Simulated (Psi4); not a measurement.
**AlH2O (SMILES [O][AlH2]) at U-wB97X-D/aug-cc-pVTZ (sweep point 2)**

Aim: the vertical electron affinity of AlH2O at U-wB97X-D/aug-cc-pVTZ (sweep point 2), from 2 runs. 

The results are computed with Psi4 1.11.

## (1) Starting point

AlH2O: 4 atoms, total charge 0, spin state doublet. SMILES: `[O][AlH2]`. The coordinates come from a PBE0-D4/def2-TZVP relaxation.

Bond lengths: O1–Al2 1.727 Å, Al2–H3 1.578 Å, Al2–H4 1.578 Å. Angles: O1–Al2–H3 115.8°, O1–Al2–H4 115.8°, H3–Al2–H4 128.3°.

## (2) The energy at U-wB97X-D/aug-cc-pVTZ (sweep point 2)

Contents of job.dat:

```
memory 1600 MB

molecule mol {
  0 2
  O      0.062600    -0.856300     1.401400
  Al     0.011300     0.029900    -0.080400
  H     -1.149600    -0.360800    -1.076000
  H      1.131100     1.126800    -0.265300
  units angstrom
  symmetry c1
}

set basis aug-cc-pVTZ
set reference uks
set puream true
set scf_type pk
set dft_radial_points 99
set dft_spherical_points 590
set maxiter 150

e_tot = energy("wb97x-d")
print_variables()
```

Launch:

```
$ psi4 job.dat job.out -n 1
```

job.out (excerpt; [...] marks lines left out):

```text
[...]
  Running in c1 symmetry.
[...]
  Nuclear repulsion =   43.785130971524083
[...]
  Multiplicity = 2
[...]
  Nalpha       = 12
  Nbeta        = 11
[...]
    Number of basis functions: 142
[...]
   @UKS iter   1:  -318.34815875080886   -4.85327e-01   6.55526e-03 DIIS/ADIIS
[...]
   @UKS iter  11:  -318.80702155791590   -7.49077e-07   9.30694e-07 DIIS
[...]
   @S^2 Observed:                7.548214865E-01
[...]
    Orbital Energies [Eh]
    ---------------------
    Alpha Occupied:
       1A    -56.204430     2A    -19.295034     3A     -4.262877
       4A     -2.806759     5A     -2.799911     6A     -2.798255
       7A     -1.064789     8A     -0.523269     9A     -0.498792
      10A     -0.443511    11A     -0.434677    12A     -0.402191
    Alpha Virtual:
      13A      0.005201    14A      0.031136    15A      0.031533
      16A      0.042121    17A      0.052648    18A      0.061990
      19A      0.080605    20A      0.091114    21A      0.099756
      22A      0.109413    23A      0.111447    24A      0.114872
      25A      0.118296    26A      0.178773    27A      0.193775
[...]
  @UKS Final Energy:  -318.80702155791590
   => Energetics <=
    Nuclear Repulsion Energy =             43.7851309715240831
    One-Electron Energy =                -529.0862220371482181
    Two-Electron Energy =                 186.4477045867203628
    DFT Exchange-Correlation Energy =     -19.9532219623679303
    Empirical Dispersion Energy =          -0.0004131166441835
    VV10 Nonlocal Energy =                  0.0000000000000000
    Total Energy =                       -318.8070215579159026
[...]
 Multipole Moments:
 ------------------------------------------------------------------------------------
     Multipole            Electronic (a.u.)      Nuclear  (a.u.)        Total (a.u.)
 ------------------------------------------------------------------------------------
 L = 1.  Multiply by 2.5417464519 to convert [e a0] to [Debye]
 Dipole X            :          0.0341292           -0.0547747           -0.0206454
 Dipole Y            :         -0.5838588            0.9427464            0.3588876
 Dipole Z            :          0.9757846           -1.5760525           -0.6002678
 Magnitude           :                                                    0.6996771
[...]
```

Wall time 54 s (1 thread of Intel Xeon Platinum 8559C (Emerald Rapids), shared host); peak memory 1.3 GiB.

## (3) The singlet anion

Contents of calc.inp:

```
memory 1600 mb

molecule m {
  -1 1
  O      0.062600    -0.856300     1.401400
  Al     0.011300     0.029900    -0.080400
  H     -1.149600    -0.360800    -1.076000
  H      1.131100     1.126800    -0.265300
  symmetry c1
}

set puream true
set scf_type pk
set dft_radial_points 99
set dft_spherical_points 590

energy_value, wavefunction = energy('wb97x-d/aug-cc-pVTZ', return_wfn=True)
```

Launch:

```
$ psi4 -n 1 calc.inp calc.out
```

calc.out (excerpt; [...] marks lines left out):

```text
[...]
  Running in c1 symmetry.
[...]
  Nuclear repulsion =   43.785130971524083
[...]
  Multiplicity = 1
[...]
  Nalpha       = 12
  Nbeta        = 12
[...]
    Number of basis functions: 142
[...]
   @RKS iter   1:  -318.48858927108432   -6.25758e-01   6.90655e-03 ADIIS/DIIS
[...]
   @RKS iter  11:  -318.89218897403924   -1.06279e-07   2.63487e-07 DIIS
[...]
    Orbital Energies [Eh]
    ---------------------
    Doubly Occupied:
       1A    -55.954887     2A    -18.940167     3A     -4.013090
       4A     -2.556900     5A     -2.550195     6A     -2.548283
       7A     -0.694582     8A     -0.289652     9A     -0.206405
      10A     -0.132160    11A     -0.100707    12A     -0.087009
[...]
  @RKS Final Energy:  -318.89218897403924
   => Energetics <=
    Nuclear Repulsion Energy =             43.7851309715240831
    One-Electron Energy =                -535.4765307819834561
    Two-Electron Energy =                 192.8581575125463132
    DFT Exchange-Correlation Energy =     -20.0585335594819938
    Empirical Dispersion Energy =          -0.0004131166441835
    VV10 Nonlocal Energy =                  0.0000000000000000
    Total Energy =                       -318.8921889740392430
[...]
 Multipole Moments:
 ------------------------------------------------------------------------------------
     Multipole            Electronic (a.u.)      Nuclear  (a.u.)        Total (a.u.)
 ------------------------------------------------------------------------------------
 L = 1.  Multiply by 2.5417464519 to convert [e a0] to [Debye]
 Dipole X            :          0.0156584           -0.0547747           -0.0391163
 Dipole Y            :         -0.2646272            0.9427464            0.6781192
 Dipole Z            :          0.4420836           -1.5760525           -1.1339688
 Magnitude           :                                                    1.3218400
[...]
```

Run time: 46 s. Hardware: 1 thread of Intel Xeon Platinum 8559C (Emerald Rapids), shared host; peak memory 1.3 GiB.

## (4) What came out

At U-wB97X-D/aug-cc-pVTZ (sweep point 2):

| quantity | value |
| --- | --- |
| doublet AlH2O: total energy | -318.80702 Eh |
| doublet AlH2O: dipole moment | 1.78 D |
| doublet AlH2O: HOMO energy (highest over α and β) | -10.94 eV |
| doublet AlH2O: LUMO energy (lowest over α and β) | -2.49 eV |
| doublet AlH2O: dispersion energy | -1.08 kJ/mol |
| doublet AlH2O: ⟨S²⟩ | 0.755 |
| singlet anion: total energy | -318.89219 Eh |
| singlet anion: HOMO energy | -2.37 eV |
| singlet anion: LUMO energy | 3.29 eV |
| singlet anion: HOMO–LUMO gap (to an unbound level, set by the basis) | 5.65 eV |
| singlet anion: dispersion energy | -1.08 kJ/mol |
| vertical electron affinity (to the singlet anion) | 2.318 eV |

**Reading.** At fixed nuclei the extra electron is bound by 2.32 eV (224 kJ/mol).
